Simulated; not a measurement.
The input, for the program:

```yaml
crystal:
  periodic: [false, false, false]
  atoms:
    - {symbol: B, position_ang: [0.000000, 0.000000, 2.012267]}
    - {symbol: C, position_ang: [0.000000, 0.000000, -0.470733]}
    - {symbol: H, position_ang: [0.000000, 0.000000, -1.541535]}
basis:
  gaussian: {orbitals: 6-31G}
magnetization: {spin_polarized: false, initial_magnetization: 2}
correlation: {method: ccsd_t, frozen_orbitals: {B: 20}}
```

```sh
$ dft run in.yaml --threads 1 --pin off --events-out ev --progress --plain --max-ram 2393MiB
```

Q: One thing in this input was set wrong on purpose, beside settings that are merely unusual. What is the gravest fault, and what does the program do?

A: Wrong frozen-orbital counts. How the run ends: refused.
```
Error: "frozen_orbitals" has no count for C
```

Timing: the CCSD(T)/6-31G run behind this (3 atoms in its input) lasted 0.03 s of wall time on one thread of Arm Neoverse V2. The host was shared with other jobs. The program was a development build.
